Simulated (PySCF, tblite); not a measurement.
Isomers of C4H9PS. Computed values, GFN2-xTB/tblite, gas phase, harmonic and unscaled. This tight-binding method is rough: wavenumbers can miss measured ones by several per cent, in bad cases by 10 to 20. Modes of hydrogen on phosphorus can be 10 to 20 % off. One conformer each.

Electronic energies: PBE0/pcSseg-1 single points on the GFN2-xTB geometries (PySCF, gas phase).

| SMILES | electronic energy, lowest = 0 (kJ/mol) |
| --- | --- |
| CC[C@@H]1C[P@@H]1=S | 61.8 |
| C1CSCCP1 | 17.8 |
| C[C@H]1C[P@@H](=S)C1 | 0.0 |

Q: How do GFN2-xTB zero-point energies change the relative energies?

A: 
```
              SMILES  ZPE (kJ/mol)  of it from modes above 1550 cm⁻¹  electronic (kJ/mol)  with ZPE, lowest = 0 (kJ/mol)  lowest mode (cm⁻¹)  rings
C[C@H]1C[P@@H](=S)C1         315.5                             156.6                  0.0                            0.0                  69      1
            C1CSCCP1         315.5                             154.7                 17.8                           17.8                 140      1
 CC[C@@H]1C[P@@H]1=S         313.2                             157.8                 61.8                           59.5                  55      1
```

The zero-point energies span 2.3 kJ/mol, from `CC[C@@H]1C[P@@H]1=S` to `C1CSCCP1`. The order is unchanged.

Q: And how do the electronic energies of GFN2-xTB itself compare?

A: `C[C@H]1C[P@@H](=S)C1` 0.0; `C1CSCCP1` 53.1; `CC[C@@H]1C[P@@H]1=S` 80.9 kJ/mol, lowest = 0. Against the energies above, taken from the same isomer `C[C@H]1C[P@@H](=S)C1`, the largest difference is 35.3 kJ/mol.

Q: What do entropy and thermal enthalpy add at 298.15 K and 1 bar (rigid rotor, harmonic oscillator, one conformer each)?

A: 
```csv
SMILES,point group,symmetry number,S (J/(mol K)),H − H(0) (kJ/mol),ZPE + H − H(0) − TS (kJ/mol)
C[C@H]1C[P@@H](=S)C1,Cs,1,353.5,21.57,231.7
C1CSCCP1,Cs,1,339.3,20.11,234.5
CC[C@@H]1C[P@@H]1=S,C1,1,367.3,23.01,226.7
```

Wall time of the runs with 15 atoms in the input, where recorded: PBE0/pcSseg-1 NMR shielding in PySCF (3 runs), 19 to 31 s each. They ran on one thread of Arm Neoverse N1 (where recorded). Some hosts were shared, so the times are rough.
